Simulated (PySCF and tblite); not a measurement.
Results of a calculation; reference values are marked as such.
## butadiene, C₄H₆, numbered as in [CH2:1]=[CH:2][CH:3]=[CH2:4]: conformational analysis

Level: CAM-B3LYP-D3(BJ)/def2-TZVP (IEF-PCM, chloroform)//PBE0-D3(BJ)/def2-SVP, thermal terms from GFN2-xTB, symmetry numbers and mirror pairs counted. Conformers within 3 kcal/mol (GFN2-xTB free energy) were kept, 8 at most. GIAO shieldings: wB97X-D/pcSseg-1 (IEF-PCM, chloroform). Couplings: B3LYP/pcJ-1 (gas phase; spin-dipole term only for pairs with B, N, F, Si or P). Couplings are for ¹³C, ¹H. Shifts are against TMS (¹H), TMS (¹³C) at the same level; of two unlike H on one atom, a is the less shielded. (PySCF 2.14, tblite 0.8.)

Torsions listed: C1–C2–C3–C4. Of a mirror pair one member is shown.

```csv
conformer,shape,symmetry,E(GFN2) kcal/mol,E(DFT) kcal/mol,G(298.15 K) kcal/mol,weight %,dipole D
1,180°,C2h,0.00,0.00,0.00,98.6,0.00
2,30°,C2 (pair),2.29,3.15,2.52,1.4,0.13
```

Weights (%) against temperature:

```csv
T (K),1,2,S(mix) cal/mol/K
200,99.9,0.1,0.02
250,99.5,0.5,0.07
298.15,98.6,1.4,0.17
350,97.0,3.0,0.31
400,95.0,5.0,0.46
```

Averaged shifts at 298.15 K. ¹H: 6.54 (H2/H3, 2H), 5.62 (H1a/H4a, 2H), 5.56 (H1b/H4b, 2H) ppm. ¹³C: 147.3 (C2/C3), 128.3 (C1/C4) ppm.

Averaged couplings (Hz): ¹J(C1,C2) 76.6, ¹J(C1,H1b) 170.7, ¹J(C1,H1a) 165.3, ²J(C1,H2) 0.5, ³J(C1,H3) 5.5, ⁴J(C1,H4a) -1.6, ⁴J(C1,H4b) -0.6, ¹J(C2,C3) 58.8, ²J(H1b,C2) -0.7, ²J(H1a,C2) -2.0, ¹J(C2,H2) 159.8, ²J(C2,H3) 5.1, ³J(C2,H4a) 9.7, ³J(C2,H4b) 14.3, ²J(H1b,H1a) 1.7, ³J(H1b,H2) 11.4, ⁴J(H1b,H3) -1.1, ⁵J(H1b,H4a) 1.0, ⁵J(H1b,H4b) 1.6, ³J(H1a,H2) 18.2, ⁴J(H1a,H3) -1.0, ⁵J(H1a,H4a) 1.0, ³J(H2,H3) 11.6.

Coordinates of conformer 1 (Å):

```xyz
10

C     1.838    0.080    0.000
C     0.623   -0.407    0.288
C    -0.550    0.415    0.537
C    -1.765   -0.071    0.829
H     2.691   -0.579   -0.179
H     2.017    1.157   -0.067
H     0.479   -1.492    0.348
H    -0.406    1.501    0.479
H    -1.944   -1.149    0.895
H    -2.618    0.588    1.009
```

Shifts are unscaled: against experiment ¹³C can be off by 15 ppm or more and ¹H by 0.8 ppm.

Search and properties took 38 s on 1 thread of Arm Neoverse V1, on a host shared with other jobs (rough), launched as `OMP_NUM_THREADS=1 python ens_run.py task.json out`.
